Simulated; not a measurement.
Species: antimony atom, Sb, charge 0, multiplicity 4.

Parts of the frozen-core correlation energy in def2-SVP (unnamed code hartree). Frozen orbitals: 9; correlated occupied orbitals by spin: 4 and 1; virtual: 13 and 16. UHF or UKS for open shells. Spin-orbit coupling is left out. In def2 rows, elements after Kr have scalar-relativistic effective core potentials.

```tsv
term	value
reference (HF)	-239.27335
MP2 opposite-spin	-0.03342
MP2 same-spin	-0.01247
CCSD correlation	-0.05873
(T)	-0.00060
CCSDT minus CCSD(T)	-0.00016
CCSDT(Q) minus CCSD(T)	-0.00021
T1 diagnostic	0.003
largest doubles amplitude	0.059
<S^2> of the reference	3.752
```
